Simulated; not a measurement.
Reaction: C2H5F (fluoroethane, SMILES CCF) → CH3 (SMILES [CH3], doublet) + CH2F (SMILES [CH2]F, doublet) (the C-C bond breaks)
Each species at its own B3LYP-D3(BJ)/def2-TZVP minimum.

Wanted: bond dissociation energy (enthalpy at 298 K, B3LYP-D3(BJ) rigid-rotor harmonic-oscillator terms), in kcal/mol. UHF or UKS for unpaired electrons; spin-orbit terms are left out. CBS(X,Y): correlation extrapolated as X^-3, Hartree-Fock from the larger set (Q,5: extrapolated as (X+1)exp(-9√X)). A bracket is a step between two methods taken in the basis named. Functionals run without relativity, which enters their misses. Double hybrids freeze cores in their MP2 part. '+ core + X2C': CCSD(T) terms for core correlation (cc-pwCVTZ) and scalar relativity (cc-pVTZ-DK).

CCSD(T)/CBS(cc-pVQZ,cc-pV5Z) + [CCSDT(Q) - CCSD(T)]/cc-pVDZ + core + X2C gives 93.1 kcal/mol.

Problem. What does PBE/def2-TZVPD give here, and how do the other levels compare?

Solution. PBE gives 90.4 kcal/mol, 2.7 kcal/mol below it. Differences of the others: r2SCAN/def2-TZVPD -8.6; B3LYP/def2-TZVPD -6.8; PBE0/def2-TZVPD -3.5; wB97M-V/def2-TZVPD 0.1; B2PLYP/def2-TZVPD -4.1; CCSD(T)/CBS(cc-pVQZ,cc-pV5Z) + core + X2C 0.0 kcal/mol. Nearer than PBE: wB97M-V/def2-TZVPD, CCSD(T)/CBS(cc-pVQZ,cc-pV5Z) + core + X2C.
